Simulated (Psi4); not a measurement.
# C3H6O2 (ethyl formate) at CCSD(T)/6-31G(d) (spherical functions)

Aim: the energy change on altering one bond length of C3H6O2 (ethyl formate) at CCSD(T)/6-31G* (spherical functions), from 2 runs. 

The calculation is run with Psi4 1.11.

2 further runs of the same task are left out: 2 set aside as unsound or not needed.

**1. The system as given**

C3H6O2: 11 atoms, total charge 0, spin state singlet. As SMILES, `CCOC=O`. The coordinates come from a PBE0-D4/def2-TZVP relaxation. This is one conformer, not always the lowest.

Bond lengths: C1–C2 1.508 Å, C2–O3 1.438 Å, O3–C4 1.329 Å, C4–O5 1.197 Å, C1–H6 1.092 Å, C1–H7 1.091 Å, C1–H8 1.092 Å, C2–H9 1.091 Å, C2–H10 1.090 Å, C4–H11 1.100 Å. Some angles: C1–C2–O3 111.3°, C2–O3–C4 116.4°, O3–C4–O5 126.3°, C1–C2–H9 111.3°, C1–C2–H10 111.5°, O3–C2–H9 108.7°, O3–C2–H10 104.4°, C2–C1–H6 109.6°, C2–C1–H7 110.8°, C2–C1–H8 110.9°.

**2. The energy at CCSD(T)/6-31G(d) (spherical functions)**

The input, job.json:

```json
{
 "schema_name": "qcschema_input",
 "schema_version": 1,
 "molecule": {
  "schema_name": "qcschema_molecule",
  "schema_version": 2,
  "symbols": ["C", "C", "O", "C", "O", "H", "H", "H", "H", "H", "H"],
  "geometry": [-0.56597297, -0.99191724, 2.32889848, 0.30386796, 1.25496712, 0.80540127, -0.92728861, 1.34454014, -1.61571584, 0.10828131, -0.02796795, -3.44704942, 1.96210264, -1.31184788, -3.27489537, 0.29593111, -0.93465854, 4.20388474, -0.00888171, -2.75503172, 1.41842843, -2.61594787, -0.97377587, 2.55925609, 2.34420526, 1.21377109, 0.51022605, -0.21675159, 3.03036481, 1.71171392, -1.0094917, 0.20238967, -5.1846526],
  "molecular_charge": 0,
  "molecular_multiplicity": 1,
  "fix_symmetry": "c1"
 },
 "driver": "energy",
 "model": {
  "method": "ccsd(t)",
  "basis": "6-31G*"
 },
 "keywords": {
  "puream": true,
  "e_convergence": 1e-09,
  "d_convergence": 1e-08,
  "scf_type": "pk",
  "num_frozen_docc": 5
 }
}
```

Run with:

```console
$ psi4 --qcschema job.json -n 1 --memory 1600MB
```

stdout:

```text
[...]
  Running in c1 symmetry.
[...]
  Nuclear repulsion =  181.403757971679994
[...]
  Multiplicity = 1
[...]
  Nalpha       = 20
  Nbeta        = 20
[...]
    Number of basis functions: 82
[...]
   @RHF iter   1:  -266.69551040810973   -8.32079e-01   6.37744e-03 DIIS/ADIIS
[...]
   @RHF iter  13:  -266.82585282557096   -2.50111e-12   3.98654e-09 DIIS
[...]
    Orbital Energies [Eh]
    ---------------------
    Doubly Occupied:
       1A    -20.611354     2A    -20.558545     3A    -11.383790
       4A    -11.290689     5A    -11.221735     6A     -1.468498
       7A     -1.369096     8A     -1.046725     9A     -0.906579
      10A     -0.794466    11A     -0.739838    12A     -0.681685
      13A     -0.650330    14A     -0.619637    15A     -0.574173
      16A     -0.539269    17A     -0.535311    18A     -0.498944
      19A     -0.459495    20A     -0.453611
[...]
  @RHF Final Energy:  -266.82585282557096
   => Energetics <=
    Nuclear Repulsion Energy =            181.4037579716799939
    One-Electron Energy =                -723.6516851578453497
    Two-Electron Energy =                 275.4220743605944222
    Total Energy =                       -266.8258528255709621
[...]
 Multipole Moments:
 ------------------------------------------------------------------------------------
     Multipole            Electronic (a.u.)      Nuclear  (a.u.)        Total (a.u.)
 ------------------------------------------------------------------------------------
 L = 1.  Multiply by 2.5417464519 to convert [e a0] to [Debye]
 Dipole X            :          0.6601358           -1.1411861           -0.4810503
 Dipole Y            :          0.6575570           -0.2333987            0.4241583
 Dipole Z            :         -5.2375218            5.6661711            0.4286492
 Magnitude           :                                                    0.7714012
[...]
      * MP2 total energy                      = -267.556184482201445
[...]
      * CCSD total energy                     = -267.591852109728677
[...]
      * CCSD(T) total energy                  = -267.614662143981604
[...]
```

The result, in JSON:

```text
{
 "driver": "energy",
 "model": {
  "method": "ccsd(t)",
  "basis": "6-31G*"
 },
 "success": true,
 "return_result": -267.6146621439816,
 "properties": {
  "calcinfo_nbasis": 82,
  "calcinfo_nmo": 82,
  "calcinfo_nalpha": 20,
  "calcinfo_nbeta": 20,
  "calcinfo_natom": 11,
  "nuclear_repulsion_energy": 181.40375797168,
  "return_energy": -267.6146621439816,
  "scf_one_electron_energy": -723.6516851578453,
  "scf_two_electron_energy": 275.4220743605944,
  "scf_dipole_moment": [-0.4810503265435637, 0.42415828197446903, 0.42864921355187313],
  "scf_total_energy": -266.82585282557096,
  "scf_iterations": 13,
  "mp2_same_spin_correlation_energy": -0.18955110164127842,
  "mp2_opposite_spin_correlation_energy": -0.5407805549889106,
  "mp2_singles_energy": -4.96808347823009e-28,
  "mp2_doubles_energy": -0.7303316566301891,
  "mp2_correlation_energy": -0.7303316566301891,
  "mp2_total_energy": -267.55618448220145,
  "ccsd_same_spin_correlation_energy": -0.16928987078217717,
  "ccsd_opposite_spin_correlation_energy": -0.5967094133752735,
  "ccsd_singles_energy": 0.0,
  "ccsd_doubles_energy": -0.7659992841574507,
  "ccsd_correlation_energy": -0.7659992841574507,
  "ccsd_total_energy": -267.5918521097287,
  "ccsd_iterations": 19,
  "ccsd_prt_pr_correlation_energy": -0.7888093184103683,
  "ccsd_prt_pr_total_energy": -267.6146621439816
 }
}
```

It took 27 s on 1 thread of Intel Xeon Platinum 8559C (Emerald Rapids), shared host; peak memory 0.46 GiB.

**3. The distorted shape at the same level**

The input, c3h6o2.py:

```python
import psi4

psi4.set_memory('1600 MB')
psi4.set_num_threads(1)
psi4.core.set_output_file('run.log', False)

mol = psi4.geometry("""
0 1
C
C 1 1.508494
O 2 1.438114 1 111.3381
C 3 1.728101 2 116.4059 1 -84.69993
O 4 1.196764 3 126.34291 2 -0.3895
H 1 1.092431 2 109.64217 3 -175.95495
H 1 1.090655 6 108.1857 2 120.98287
H 1 1.09167 7 108.9926 6 -117.49911
H 2 1.091158 3 108.74724 4 38.24195
H 2 1.090219 9 109.28325 3 -113.41309
H 4 1.100096 5 124.56029 3 179.69431
units angstrom
symmetry c1
""")

options = {'basis': '6-31G*', 'reference': 'rhf', 'puream': True, 'e_convergence': 1e-09, 'd_convergence': 1e-08, 'scf_type': 'pk', 'num_frozen_docc': 5}
psi4.set_options(options)

e_tot = psi4.energy('ccsd(t)')
print(f'total energy {e_tot:.8f} hartree = {e_tot * 27.211386:.5f} eV')
```

Run with:

```console
$ python c3h6o2.py
```

run.log:

```text
[...]
  Running in c1 symmetry.
[...]
  Nuclear repulsion =  169.882812051452589
[...]
  Multiplicity = 1
[...]
  Nalpha       = 20
  Nbeta        = 20
[...]
    Number of basis functions: 82
[...]
   @RHF iter   1:  -266.59510189859247   -1.36830e+00   6.82594e-03 DIIS/ADIIS
[...]
   @RHF iter  14:  -266.75173767027906   -1.42109e-12   2.99378e-09 DIIS
[...]
    Orbital Energies [Eh]
    ---------------------
    Doubly Occupied:
       1A    -20.624496     2A    -20.579726     3A    -11.430158
       4A    -11.270659     5A    -11.208715     6A     -1.450329
       7A     -1.310274     8A     -1.007604     9A     -0.871557
      10A     -0.813431    11A     -0.702473    12A     -0.671695
      13A     -0.620342    14A     -0.599747    15A     -0.574451
      16A     -0.551665    17A     -0.518417    18A     -0.501763
      19A     -0.436321    20A     -0.428417
[...]
  @RHF Final Energy:  -266.75173767027906
   => Energetics <=
    Nuclear Repulsion Energy =            169.8828120514525892
    One-Electron Energy =                -700.9246188167405762
    Two-Electron Energy =                 264.2900690950089597
    Total Energy =                       -266.7517376702790557
[...]
 Multipole Moments:
 ------------------------------------------------------------------------------------
     Multipole            Electronic (a.u.)      Nuclear  (a.u.)        Total (a.u.)
 ------------------------------------------------------------------------------------
 L = 1.  Multiply by 2.5417464519 to convert [e a0] to [Debye]
 Dipole X            :         -3.2762136            3.3931978            0.1169843
 Dipole Y            :         -3.9541529            3.7059503           -0.2482025
 Dipole Z            :          3.6911542           -3.6031740            0.0879802
 Magnitude           :                                                    0.2881499
[...]
      * MP2 total energy                      = -267.505176796063949
[...]
      * CCSD total energy                     = -267.537771156989663
[...]
      * CCSD(T) total energy                  = -267.564706324343433
```

Standard output:

```text
total energy -267.56470632 hartree = -7280.80650 eV
```

Run time: 27 s. Hardware: 1 thread of Intel Xeon Platinum 8559C (Emerald Rapids), shared host; peak memory 0.46 GiB.

**4. What came out**

At CCSD(T)/6-31G* (spherical functions), 5 core orbitals frozen:

```
                                                         quantity          value
                                        first shape: total energy  -267.61466 Eh
                 first shape: HOMO energy (Hartree–Fock orbitals)      -12.34 eV
                 first shape: LUMO energy (Hartree–Fock orbitals)        5.11 eV
               first shape: HOMO–LUMO gap (Hartree–Fock orbitals)       17.46 eV
         first shape: correlation energy (5 core orbitals frozen)     -788.8 mEh
                                      first shape: (T) correction     -22.81 mEh
                                       first shape: T1 diagnostic          0.015
                                    distorted shape: total energy  -267.56471 Eh
             distorted shape: HOMO energy (Hartree–Fock orbitals)      -11.66 eV
             distorted shape: LUMO energy (Hartree–Fock orbitals)        3.63 eV
           distorted shape: HOMO–LUMO gap (Hartree–Fock orbitals)       15.28 eV
     distorted shape: correlation energy (5 core orbitals frozen)     -813.0 mEh
                                  distorted shape: (T) correction     -26.94 mEh
                                   distorted shape: T1 diagnostic          0.019
energy change with the O3–C4 bond stretched from 1.329 to 1.728 Å       1.359 eV
```

With the O3–C4 bond stretched from 1.329 to 1.728 Å the energy rises by 1.36 eV (31 kcal/mol). The first shape isn't relaxed at this level, so the change isn't measured from a minimum. The triples (first shape) make up 2.9 % of the correlation energy. The triples (distorted shape) make up 3.3 % of the correlation energy.
